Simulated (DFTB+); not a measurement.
# DFTB2-D4 run of [C3H5O2]− (SMILES C=C([O-])CO)

What is the energy change on altering one bond length of [C3H5O2]− at DFTB2-D4? 

The results are computed with DFTB+ 25.1.

6 further runs of the same task are left out: 1 that didn't finish, 5 set aside as unsound or not needed.

## (1) The system as given

The species is [C3H5O2]− (10 atoms), meant as a singlet with charge -1. As SMILES, `C=C([O-])CO`. The coordinates come from a GFN2-xTB relaxation. This is one conformer, not always the lowest.

Bond lengths: C1–C2 1.360 Å, C2–O3 1.265 Å, C2–C4 1.554 Å, C4–O5 1.427 Å, C1–H6 1.079 Å, C1–H7 1.084 Å, C4–H8 1.104 Å, C4–H9 1.097 Å, O5–H10 0.968 Å. Some angles: C1–C2–O3 128.1°, C1–C2–C4 115.5°, O3–C2–C4 116.4°, C2–C4–O5 113.9°, C2–C1–H6 121.1°, C2–C1–H7 122.8°, C2–C4–H8 109.6°, C2–C4–H9 108.8°, O5–C4–H8 108.3°, O5–C4–H9 108.0°.

## (2) Energy and gradient at DFTB2-D4

mol.xyz

```xyz
10

C     -0.534990     0.883750     0.928450
C      0.260840    -0.203150     0.743100
O      1.021670    -0.764990     1.583370
C      0.240560    -0.812330    -0.686840
O      0.251050     0.160690    -1.730130
H     -0.577020     1.388720     1.881050
H     -1.224340     1.242060     0.173060
H     -0.657990    -1.441340    -0.808800
H      1.121930    -1.452870    -0.811000
H      0.098290     0.999470    -1.272260
```

dftb_in.hsd

```
Geometry = xyzFormat {
  <<< "mol.xyz"
}
Hamiltonian = DFTB {
  SCC = Yes
  SlaterKosterFiles = Type2FileNames {
    Prefix = "slakos/"
    Separator = ""
    Suffix = ".spl"
    LowerCaseTypeName = Yes
  }
  MaxAngularMomentum {
    C = "p"
    O = "p"
    H = "s"
  }
  Charge = -1
  SCCTolerance = 1e-08
  MaxSCCIterations = 300
  Filling = Fermi {
    Temperature [Kelvin] = 300
  }
  SpinPolarisation = Colinear {
    UnpairedElectrons = 0
  }
  SpinConstants {
    ShellResolvedSpin = No
    C = -0.023
    O = -0.028
    H = -0.072
  }
  Dispersion = DftD4 {
    s6 = 1.0
    s8 = 1.2916225
    s9 = 0.0
    a1 = 0.5965326
    a2 = 4.8778602
  }
}
Analysis {
  PrintForces = Yes
}
Options {
  WriteResultsTag = Yes
}
ParserOptions {
  ParserVersion = 14
}
```

Run with:

```bash
$ dftb+ > dftb.out
```

Standard output:

```text
|  DFTB+ development version (commit: a23bfb2)

Reading input file 'dftb_in.hsd'
Parser version: 14

--------------------------------------------------------------------------------
Reading SK-files:
./slakos/cc.spl
./slakos/co.spl
./slakos/ch.spl
./slakos/oo.spl
./slakos/oh.spl
./slakos/hh.spl
Done.

Processed input in HSD format written to 'dftb_pin.hsd'

Starting initialization...
--------------------------------------------------------------------------------
WARNING!
-> Dipole printed for a charged system : origin dependent quantity
OpenMP threads:              1
Chosen random seed:          1142085807
Current stacksize:           unlimited
Mode:                        Static calculation
Self consistent charges:     Yes
SCC-tolerance:                 0.100000E-07
Max. scc iterations:                    300
Shell resolved Hubbard:      No
Spin polarisation:           Yes
Nr. of up electrons:            15.000000
Nr. of down electrons:          15.000000
Periodic boundaries:         No
Electronic solver:           Relatively robust
Mixer:                       Broyden mixer
Mixing parameter:                  0.200000
Nr. of chrg. vec. in memory:            300
Max. SCC-cycles:                        300
Electronic temperature:              0.950045E-03 H      0.258520E-01 eV
Initial charges:             Set automatically (system chrg:  -0.100E+01)
Included shells:             C:  s, p
                             O:  s, p
                             H:  s
Using DFT-D4 dispersion corrections
Spin coupling constants:     C   1(s)-1(s):  -0.230000E-01
                             C   1(s)-2(p):  -0.230000E-01
                             C   2(p)-1(s):  -0.230000E-01
                             C   2(p)-2(p):  -0.230000E-01
                             O   1(s)-1(s):  -0.280000E-01
                             O   1(s)-2(p):  -0.280000E-01
                             O   2(p)-1(s):  -0.280000E-01
                             O   2(p)-2(p):  -0.280000E-01
                             H   1(s)-1(s):  -0.720000E-01
Extra options:
                             Mulliken analysis
                             Force calculation
Force type                   original

--------------------------------------------------------------------------------

***  Geometry step: 0

 iSCC Total electronic   Diff electronic      SCC error
    1   -0.13919728E+02    0.00000000E+00    0.67094656E+00
    2   -0.13887233E+02   -0.13919728E+02    0.40226324E+00
    3   -0.13952672E+02    0.32494566E-01    0.16817340E+00
    4   -0.13965227E+02   -0.65439274E-01    0.52280574E-01
    5   -0.13965886E+02   -0.12555167E-01    0.21417871E-01
    6   -0.13966089E+02   -0.65814823E-03    0.35404213E-02
    7   -0.13966087E+02   -0.20306534E-03    0.24458344E-02
    8   -0.13966091E+02    0.18152532E-05    0.27794070E-03
    9   -0.13966091E+02   -0.43655430E-05    0.29449831E-03
   10   -0.13966091E+02   -0.21784855E-07    0.13730155E-03
   11   -0.13966091E+02   -0.33519029E-07    0.41780418E-05
   12   -0.13966091E+02   -0.62410273E-08    0.36015509E-05
   13   -0.13966091E+02    0.44213522E-11    0.16943857E-05
   14   -0.13966091E+02   -0.61657346E-11    0.12166722E-06
   15   -0.13966091E+02   -0.13002932E-11    0.84420257E-08

Total Energy:                      -13.6502725892 H         -371.4428 eV
Extrapolated to 0K:                -13.6502725892 H         -371.4428 eV
Total Mermin free energy:          -13.6502725892 H         -371.4428 eV
Force related energy:              -13.6502725892 H         -371.4428 eV

--------------------------------------------------------------------------------
--------------------------------------------------------------------------------
--------------------------------------------------------------------------------
Missing                                +       0.01 (100.0%)       0.01 (100.0%)
Total                                  =       0.01 (100.0%)       0.01 (100.0%)
--------------------------------------------------------------------------------
```

detailed.out:

```text
Fermi distribution function

Calculation with static geometry

********************************************************************************
 iSCC Total electronic   Diff electronic      SCC error
   15   -0.13966091E+02   -0.13002932E-11    0.84420257E-08
********************************************************************************

 Total charge:    -1.00000000

 Atomic gross charges (e)
 Atom           Charge
    1      -0.57754739
    2       0.30067084
    3      -0.63321119
    4       0.05072100
    5      -0.48377718
    6       0.04176312
    7       0.01643213
    8      -0.01164002
    9       0.00467068
   10       0.29191801

Nr. of electrons (up):     15.00000000
Atom populations (up)
 Atom       Population
    1       2.28877369
    2       1.84966458
    3       3.31660560
    4       1.97463950
    5       3.24188859
    6       0.47911844
    7       0.49178393
    8       0.50582001
    9       0.49766466
   10       0.35404100

l-shell populations (up)
 Atom Sh.   l       Population
    1   1   0       0.61803764
    1   2   1       1.67073605
    2   1   0       0.55320457
    2   2   1       1.29646001
    3   1   0       0.88730066
    3   2   1       2.42930494
    4   1   0       0.60295511
    4   2   1       1.37168439
    5   1   0       0.86882813
    5   2   1       2.37306046
    6   1   0       0.47911844
    7   1   0       0.49178393
    8   1   0       0.50582001
    9   1   0       0.49766466
   10   1   0       0.35404100

[... 88 lines left out ...]
Spin  up
Fermi level:                         0.1750644942 H            4.7637 eV
Band energy:                        -2.8556380301 H          -77.7059 eV
TS:                                  0.0000000000 H            0.0000 eV
Band free energy (E-TS):            -2.8556380301 H          -77.7059 eV
Extrapolated E(0K):                 -2.8556380301 H          -77.7059 eV
Input / Output electrons (up):     15.0000000000     15.0000000000

Spin  down
Fermi level:                         0.1750644942 H            4.7637 eV
Band energy:                        -2.8556380301 H          -77.7059 eV
TS:                                  0.0000000000 H            0.0000 eV
Band free energy (E-TS):            -2.8556380301 H          -77.7059 eV
Extrapolated E(0K):                 -2.8556380301 H          -77.7059 eV
Input / Output electrons (down):     15.0000000000     15.0000000000

Energy H0:                         -14.1514257706 H         -385.0799 eV
Energy SCC:                          0.1853345168 H            5.0432 eV
Energy SPIN:                         0.0000000000 H            0.0000 eV
Total Electronic energy:           -13.9660912538 H         -380.0367 eV
Repulsive energy:                    0.3191251193 H            8.6838 eV
Dispersion energy:                  -0.0033064546 H           -0.0900 eV
Total energy:                      -13.6502725892 H         -371.4428 eV
Extrapolated to 0:                 -13.6502725892 H         -371.4428 eV
Total Mermin free energy:          -13.6502725892 H         -371.4428 eV
Force related energy:              -13.6502725892 H         -371.4428 eV

Non-constrained calculation

SCC converged

Total Forces
    1     -0.021243067786      0.033146944098      0.005495138077
    2      0.018346171739     -0.025566104824     -0.014236658638
    3      0.008483925643     -0.006847928903      0.008123399360
[... 6 lines of this table left out ...]
   10     -0.002758726331      0.015497082572      0.005173883814

Maximal derivative component:        0.331469E-01 au

Warning: dipole moment is not defined absolutely!
Dipole moment:   -0.70184327    0.32906308   -1.50726358 au
Dipole moment:   -1.78390780    0.83639500   -3.83108220 Debye
```

Run time: 0.06 s. Hardware: 1 thread of Intel Xeon 6975P-C (Granite Rapids), shared host.

## (3) The distorted shape at the same level

start.gen

```
10 C
C O H
   1  1     -0.190321      0.704598      1.306138
   2  1      0.605509     -0.382302      1.120788
   3  2      1.366339     -0.944142      1.961058
   4  1      0.585229     -0.991482     -0.309152
   5  2      0.595719     -0.018462     -1.352442
   6  3     -0.232351      1.209568      2.258738
   7  3     -1.224340      1.242060      0.173060
   8  3     -0.313321     -1.620492     -0.431112
   9  3      1.466599     -1.632022     -0.433312
  10  3      0.442959      0.820318     -0.894572
```

Changes to dftb_in.hsd since step 2:

```diff
@@ -1,4 +1,6 @@
-Geometry = xyzFormat {
-  <<< "mol.xyz"
+# DFTB2 energy and gradient
+Geometry = GenFormat {
+  <<< "start.gen"
 }
+
 Hamiltonian = DFTB {
@@ -20,3 +22,3 @@
   Filling = Fermi {
-    Temperature [Kelvin] = 300
+    Temperature [K] = 300
   }
@@ -39,2 +41,3 @@
 }
+
 Analysis {
@@ -42,2 +45,3 @@
 }
+
 Options {
@@ -45,4 +49,3 @@
 }
-ParserOptions {
-  ParserVersion = 14
-}
+
+InputVersion = 25.1
```

Run with:

```bash
$ dftb+ > output.log
```

Standard output:

```text
|  DFTB+ development version (commit: a23bfb2)

Reading input file 'dftb_in.hsd'
Parser version: 14

--------------------------------------------------------------------------------
Reading SK-files:
./slakos/cc.spl
./slakos/co.spl
./slakos/ch.spl
./slakos/oo.spl
./slakos/oh.spl
./slakos/hh.spl
Done.

Processed input in HSD format written to 'dftb_pin.hsd'

Starting initialization...
--------------------------------------------------------------------------------
WARNING!
-> Dipole printed for a charged system : origin dependent quantity
OpenMP threads:              1
Chosen random seed:          1142085952
Current stacksize:           unlimited
Mode:                        Static calculation
Self consistent charges:     Yes
SCC-tolerance:                 0.100000E-07
Max. scc iterations:                    300
Shell resolved Hubbard:      No
Spin polarisation:           Yes
Nr. of up electrons:            15.000000
Nr. of down electrons:          15.000000
Periodic boundaries:         No
Electronic solver:           Relatively robust
Mixer:                       Broyden mixer
Mixing parameter:                  0.200000
Nr. of chrg. vec. in memory:            300
Max. SCC-cycles:                        300
Electronic temperature:              0.950045E-03 H      0.258520E-01 eV
[... 1 set-up line as earlier in the session ...]
Included shells:             C:  s, p
                             O:  s, p
                             H:  s
Using DFT-D4 dispersion corrections
Spin coupling constants:     C   1(s)-1(s):  -0.230000E-01
                             C   1(s)-2(p):  -0.230000E-01
                             C   2(p)-1(s):  -0.230000E-01
                             C   2(p)-2(p):  -0.230000E-01
                             O   1(s)-1(s):  -0.280000E-01
                             O   1(s)-2(p):  -0.280000E-01
                             O   2(p)-1(s):  -0.280000E-01
                             O   2(p)-2(p):  -0.280000E-01
                             H   1(s)-1(s):  -0.720000E-01
Extra options:
                             Mulliken analysis
                             Force calculation
Force type                   original

--------------------------------------------------------------------------------

***  Geometry step: 0

 iSCC Total electronic   Diff electronic      SCC error
    1   -0.13843011E+02    0.00000000E+00    0.57133950E+00
    2   -0.13776950E+02   -0.13843011E+02    0.45957662E+00
    3   -0.13877918E+02    0.66060125E-01    0.14660749E+00
    4   -0.13885611E+02   -0.10096777E+00    0.68354879E-01
    5   -0.13887137E+02   -0.76923239E-02    0.12851370E-01
    6   -0.13887233E+02   -0.15264717E-02    0.37479082E-02
    7   -0.13887233E+02   -0.95911315E-04    0.17797477E-02
    8   -0.13887234E+02   -0.45892058E-07    0.11109806E-02
    9   -0.13887235E+02   -0.13753484E-05    0.87547548E-04
   10   -0.13887235E+02   -0.63185558E-06    0.23912134E-04
   11   -0.13887235E+02   -0.49349733E-08    0.60300734E-04
   12   -0.13887235E+02    0.30195224E-09    0.13935549E-04
   13   -0.13887235E+02   -0.15669883E-08    0.52348314E-05
   14   -0.13887235E+02   -0.94868113E-10    0.60456748E-07
   15   -0.13887235E+02   -0.15848656E-10    0.50888476E-07
   16   -0.13887235E+02   -0.35527137E-14    0.39651148E-07
   17   -0.13887235E+02   -0.35527137E-14    0.79975671E-09

Total Energy:                      -13.5815577252 H         -369.5730 eV
Extrapolated to 0K:                -13.5815577252 H         -369.5730 eV
Total Mermin free energy:          -13.5815577252 H         -369.5730 eV
Force related energy:              -13.5815577252 H         -369.5730 eV

--------------------------------------------------------------------------------
--------------------------------------------------------------------------------
SCC                                    +       0.01 ( 85.6%)       0.01 ( 92.3%)
--------------------------------------------------------------------------------
Missing                                +       0.00 ( 14.4%)       0.00 (  7.7%)
Total                                  =       0.01 (100.0%)       0.01 (100.0%)
--------------------------------------------------------------------------------
```

detailed.out:

```text
Fermi distribution function

Calculation with static geometry

********************************************************************************
 iSCC Total electronic   Diff electronic      SCC error
   17   -0.13887235E+02   -0.35527137E-14    0.79975671E-09
********************************************************************************

 Total charge:    -1.00000000

 Atomic gross charges (e)
 Atom           Charge
    1      -0.47169942
    2       0.29708690
    3      -0.61153098
    4       0.05451966
    5      -0.48162824
    6       0.06540604
    7      -0.14786687
    8      -0.00612341
    9       0.00361966
   10       0.29821666

Nr. of electrons (up):     15.00000000
Atom populations (up)
 Atom       Population
    1       2.23584971
    2       1.85145655
    3       3.30576549
    4       1.97274017
    5       3.24081412
    6       0.46729698
    7       0.57393344
    8       0.50306171
    9       0.49819017
   10       0.35089167

l-shell populations (up)
 Atom Sh.   l       Population
    1   1   0       0.65449288
    1   2   1       1.58135683
    2   1   0       0.55308453
    2   2   1       1.29837202
    3   1   0       0.88807187
    3   2   1       2.41769362
    4   1   0       0.60251424
    4   2   1       1.37022593
    5   1   0       0.86897510
    5   2   1       2.37183902
    6   1   0       0.46729698
    7   1   0       0.57393344
    8   1   0       0.50306171
    9   1   0       0.49819017
   10   1   0       0.35089167

[... 88 lines left out ...]
Spin  up
Fermi level:                         0.1178001230 H            3.2055 eV
Band energy:                        -2.9465400179 H          -80.1794 eV
TS:                                  0.0000000000 H            0.0000 eV
Band free energy (E-TS):            -2.9465400179 H          -80.1794 eV
Extrapolated E(0K):                 -2.9465400179 H          -80.1794 eV
Input / Output electrons (up):     15.0000000000     15.0000000000

Spin  down
Fermi level:                         0.1178001230 H            3.2055 eV
Band energy:                        -2.9465400179 H          -80.1794 eV
TS:                                  0.0000000000 H            0.0000 eV
Band free energy (E-TS):            -2.9465400179 H          -80.1794 eV
Extrapolated E(0K):                 -2.9465400179 H          -80.1794 eV
Input / Output electrons (down):     15.0000000000     15.0000000000

Energy H0:                         -14.0620710868 H         -382.6484 eV
Energy SCC:                          0.1748361125 H            4.7575 eV
Energy SPIN:                         0.0000000000 H            0.0000 eV
Total Electronic energy:           -13.8872349743 H         -377.8909 eV
Repulsive energy:                    0.3092772791 H            8.4159 eV
Dispersion energy:                  -0.0036000301 H           -0.0980 eV
Total energy:                      -13.5815577252 H         -369.5730 eV
Extrapolated to 0:                 -13.5815577252 H         -369.5730 eV
Total Mermin free energy:          -13.5815577252 H         -369.5730 eV
Force related energy:              -13.5815577252 H         -369.5730 eV

Non-constrained calculation

SCC converged

Total Forces
    1     -0.066135315154      0.053286542448     -0.052756077608
    2      0.006737010501     -0.023326754490     -0.033906912986
    3      0.007483313739     -0.001896155237      0.014539594092
[... 6 lines of this table left out ...]
   10     -0.004872523722      0.016173687273      0.005648799866

Maximal derivative component:        0.661353E-01 au

Warning: dipole moment is not defined absolutely!
Dipole moment:   -0.97460166    0.43534532   -1.87351399 au
Dipole moment:   -2.47719054    1.10653751   -4.76199796 Debye
```

It took 0.06 s on 1 thread of Intel Xeon 6975P-C (Granite Rapids), shared host.

## (4) Outcome

Level: DFTB2-D4.

| quantity | value |
| --- | --- |
| first shape: total energy | -13.65027 Eh |
| first shape: HOMO energy | 2.13 eV |
| first shape: LUMO energy | 7.39 eV |
| first shape: HOMO–LUMO gap | 5.26 eV |
| first shape: dispersion energy | -8.68 kJ/mol |
| first shape: largest force on an atom | 2.044 eV/Å |
| distorted shape: total energy | -13.58156 Eh |
| distorted shape: HOMO energy | 1.75 eV |
| distorted shape: LUMO energy | 4.66 eV |
| distorted shape: HOMO–LUMO gap | 2.92 eV |
| distorted shape: dispersion energy | -9.45 kJ/mol |
| distorted shape: largest force on an atom | 5.141 eV/Å |
| energy change with the C1–H7 bond stretched from 1.084 to 1.625 Å | 1.870 eV |

In words: With the C1–H7 bond stretched from 1.084 to 1.625 Å the energy rises by 1.87 eV (43 kcal/mol). The first shape isn't relaxed at this level, so the change isn't measured from a minimum. The largest force (first shape) is 2.04 eV/Å: the shape isn't a stationary point for this species at this level. Mulliken charges (first shape) run from -0.63 on O3 to +0.30 on C2. The HOMO (first shape) lies at positive energy, 2.13 eV: the electron is unbound at this level or held by a compact basis; values depend on the basis. Mulliken charges (distorted shape) run from -0.61 on O3 to +0.30 on H10. The HOMO (distorted shape) lies at positive energy, 1.75 eV: the electron is unbound at this level or held by a compact basis; values depend on the basis.
